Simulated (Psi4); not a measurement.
dihydrogen (H2), singlet, at the geometry of the source list; MP2/6-31G** in Psi4.

Input for Psi4:
```
memory 2 GB

molecule mol {
0 1
H     0.000000    0.000000    0.368583
H     0.000000    0.000000   -0.368583
}

set {
  basis 6-31g**
  reference rhf
}

energy('mp2')
print_variables()
```

Task: Write the output that Psi4 gives for this input, abridged.

Result: 
```
    SCF Algorithm Type (re)set to DF.

   => Loading Basis Set <=

    Name: 6-31G**
    Role: ORBITAL
    Keyword: BASIS

         ---------------------------------------------------------
                                   SCF
               by Justin Turney, Rob Parrish, Andy Simmonett
                          and Daniel G. A. Smith
                              RHF Reference
         ---------------------------------------------------------

  ==> Geometry <==

    Molecular point group: d2h
    Full point group: D_inf_h

    Geometry (in Angstrom), charge = 0, multiplicity = 1:

       Center              X                  Y                   Z               Mass
    ------------   -----------------  -----------------  -----------------  -----------------
         H            0.000000000000     0.000000000000     0.368583000000     1.007825032230
         H            0.000000000000     0.000000000000    -0.368583000000     1.007825032230

  Running in d2h symmetry.

  Rotational constants: A = ************  B =     61.56172  C =     61.56172 [cm^-1]
  Rotational constants: A = ************  B = 1845573.99202  C = 1845573.99202 [MHz]
  Nuclear repulsion =    0.717853523724643

  Charge       = 0
  Multiplicity = 1
  Electrons    = 2
  Nalpha       = 1
  Nbeta        = 1

  ==> Algorithm <==

  SCF Algorithm Type is DF.
  DIIS enabled.
  MOM disabled.
  Fractional occupation disabled.
  Guess Type is SAD.
  Energy threshold   = 1.00e-08
  Density threshold  = 1.00e-08
  Integral threshold = 1.00e-12

  ==> Primary Basis <==

  Basis Set: 6-31G**
    Blend: 6-31G**
    Number of shells: 6
    Number of basis functions: 10
    Number of Cartesian functions: 10
    Spherical Harmonics?: false
    Max angular momentum: 1

   => Loading Basis Set <=

    Name: (6-31G** AUX)
    Role: JKFIT
    Keyword: DF_BASIS_SCF

  ==> Integral Setup <==

  SCF_SUBTYPE=INCORE selected. In-core MEM_DF algorithm will be used.
  Using in-core AOs.

  ==> MemDFJK: Density-Fitted J/K Matrices <==

    J tasked:                   Yes
    K tasked:                   Yes
    wK tasked:                   No
    Algorithm:                 Core
    Schwarz Cutoff:           1E-12
    Mask sparsity (%):       0.0000
    Fitting Condition:        1E-10

   => Auxiliary Basis Set <=

  Basis Set: (6-31G** AUX)
    Blend: CC-PVDZ-JKFIT
    Number of shells: 18
    Number of basis functions: 50
    Number of Cartesian functions: 50
    Spherical Harmonics?: false
    Max angular momentum: 2

  Minimum eigenvalue in the overlap matrix is 1.7899140874E-01.
  Reciprocal condition number of the overlap matrix is 7.9212823681E-02.
    Using symmetric orthogonalization.

  ==> Pre-Iterations <==

  SCF Guess: Superposition of Atomic Densities via on-the-fly atomic UHF (no occupation information).

   -------------------------
    Irrep   Nso     Nmo
   -------------------------
     Ag         3       3
     B1g        0       0
     B2g        1       1
     B3g        1       1
     Au         0       0
     B1u        3       3
     B2u        1       1
     B3u        1       1
   -------------------------
    Total      10      10
   -------------------------

  ==> Iterations <==

                           Total Energy        Delta E     RMS |[F,P]|

   @DF-RHF iter SAD:    -0.85184808725162   -8.51848e-01   0.00000e+00
   @DF-RHF iter   1:    -1.12964787747412   -2.77800e-01   9.45395e-03 DIIS/ADIIS
   @DF-RHF iter   2:    -1.13128580091423   -1.63792e-03   1.35067e-03 DIIS/ADIIS
   @DF-RHF iter   3:    -1.13131951975564   -3.37188e-05   5.02541e-05 DIIS
   @DF-RHF iter   4:    -1.13131954347930   -2.37237e-08   2.55055e-07 DIIS
   @DF-RHF iter   5:    -1.13131954348052   -1.22324e-12   1.49682e-10 DIIS
  Energy and wave function converged.

  ==> Post-Iterations <==

    Orbital Energies [Eh]
    ---------------------

    Doubly Occupied:

       1Ag    -0.595798

    Virtual:

       1B1u    0.240294     2Ag     0.769980     2B1u    1.313072
       1B2u    1.959143     1B3u    1.959143     3Ag     2.711835
       1B3g    2.934468     1B2g    2.934468     3B1u    4.549557

    Final Occupation by Irrep:
             Ag   B1g   B2g   B3g    Au   B1u   B2u   B3u
    DOCC [     1,    0,    0,    0,    0,    0,    0,    0 ]
    NA   [     1,    0,    0,    0,    0,    0,    0,    0 ]
    NB   [     1,    0,    0,    0,    0,    0,    0,    0 ]

  @DF-RHF Final Energy:    -1.13131954348052

   => Energetics <=

    Nuclear Repulsion Energy =              0.7178535237246432
    One-Electron Energy =                  -2.5067498628400786
    Two-Electron Energy =                   0.6575767956349154
    Total Energy =                         -1.1313195434805201

Computation Completed

Properties will be evaluated at   0.000000,   0.000000,   0.000000 [a0]

Properties computed using the SCF density matrix

 Multipole Moments:

 ------------------------------------------------------------------------------------
     Multipole            Electronic (a.u.)      Nuclear  (a.u.)        Total (a.u.)
 ------------------------------------------------------------------------------------

 L = 1.  Multiply by 2.5417464519 to convert [e a0] to [Debye]
 Dipole X            :          0.0000000            0.0000000            0.0000000
 Dipole Y            :          0.0000000            0.0000000            0.0000000
 Dipole Z            :          0.0000000            0.0000000            0.0000000
 Magnitude           :                                                    0.0000000

 ------------------------------------------------------------------------------------

  //>>>>>>>>>>>>>>>>>>>>>>>>>>>>>>>>>>>//
  //               DFMP2               //
  //<<<<<<<<<<<<<<<<<<<<<<<<<<<<<<<<<<<//

   => Loading Basis Set <=

    Name: (6-31G** AUX)
    Role: RIFIT
    Keyword: DF_BASIS_MP2

	 --------------------------------------------------------
	                          DF-MP2
	      2nd-Order Density-Fitted Moller-Plesset Theory

	        Rob Parrish, Justin Turney, Andy Simmonett,
	           Ed Hohenstein, and C. David Sherrill
	 --------------------------------------------------------

   => Auxiliary Basis Set <=

  Basis Set: (6-31G** AUX)
    Blend: CC-PVDZ-RI
    Number of shells: 12
    Number of basis functions: 28
    Number of Cartesian functions: 30
    Spherical Harmonics?: true
    Max angular momentum: 2

	 --------------------------------------------------------
	                 NBF =    10, NAUX =    28
	 --------------------------------------------------------
	   CLASS    FOCC     OCC    AOCC    AVIR     VIR    FVIR
	   PAIRS       0       1       1       9       9       0
	 --------------------------------------------------------

	-----------------------------------------------------------
	 ==================> DF-MP2 Energies <====================
	-----------------------------------------------------------
	 Reference Energy          =      -1.1313195434805201 [Eh]
	 Singles Energy            =      -0.0000000000000000 [Eh]
	 Same-Spin Energy          =       0.0000000000000000 [Eh]
	 Opposite-Spin Energy      =      -0.0262924212865535 [Eh]
	 Correlation Energy        =      -0.0262924212865535 [Eh]
	 Total Energy              =      -1.1576119647670735 [Eh]
	-----------------------------------------------------------
	 ================> DF-SCS-MP2 Energies <==================
	-----------------------------------------------------------
	 SCS Same-Spin Scale       =       0.3333333333333333 [-]
	 SCS Opposite-Spin Scale   =       1.2000000000000000 [-]
	 SCS Same-Spin Energy      =       0.0000000000000000 [Eh]
	 SCS Opposite-Spin Energy  =      -0.0315509055438642 [Eh]
	 SCS Correlation Energy    =      -0.0315509055438642 [Eh]
	 SCS Total Energy          =      -1.1628704490243844 [Eh]
	-----------------------------------------------------------

  Variable Map:
  ----------------------------------------------------------------------------
  "CURRENT CORRELATION ENERGY"           =>      -0.026292421287
  "CURRENT ENERGY"                       =>      -1.157611964767
  "CURRENT REFERENCE ENERGY"             =>      -1.131319543481
  "CUSTOM SCS-MP2 CORRELATION ENERGY"    =>      -0.031550905544
  "CUSTOM SCS-MP2 TOTAL ENERGY"          =>      -1.162870449024
  "DD SOLVATION ENERGY"                  =>       0.000000000000
  "HF KINETIC ENERGY"                    =>       1.131225403406
  "HF POTENTIAL ENERGY"                  =>      -2.262544946887
  "HF TOTAL ENERGY"                      =>      -1.131319543481
  "HF VIRIAL RATIO"                      =>       2.000083219555
  "MP2 CORRELATION ENERGY"               =>      -0.026292421287
  "MP2 DOUBLES ENERGY"                   =>      -0.026292421287
  "MP2 OPPOSITE-SPIN CORRELATION ENERGY" =>      -0.026292421287
  "MP2 SAME-SPIN CORRELATION ENERGY"     =>       0.000000000000
  "MP2 SINGLES ENERGY"                   =>      -0.000000000000
  "MP2 TOTAL ENERGY"                     =>      -1.157611964767
  "NUCLEAR REPULSION ENERGY"             =>       0.717853523725
  "ONE-ELECTRON ENERGY"                  =>      -2.506749862840
  "PCM POLARIZATION ENERGY"              =>       0.000000000000
  "PE ENERGY"                            =>       0.000000000000
  "SCF ITERATION ENERGY"                 =>      -1.131319543481
  "SCF ITERATIONS"                       =>       5.000000000000
  "SCF TOTAL ENERGY"                     =>      -1.131319543481
  "SCS-MP2 CORRELATION ENERGY"           =>      -0.031550905544
  "SCS-MP2 TOTAL ENERGY"                 =>      -1.162870449024
  "TWO-ELECTRON ENERGY"                  =>       0.657576795635

  Array Variable Map:
  ----------------------------------------------------------------------------
  "CURRENT DIPOLE"                       =>       0.000000000000 ... 0.000000000000 1 by 3
  "SCF DIPOLE"                           =>       0.000000000000 ... 0.000000000000 1 by 3
  "SCF TOTAL ENERGIES"                   =>      -0.851848087252 ... -1.131319543481 1 by 6
```
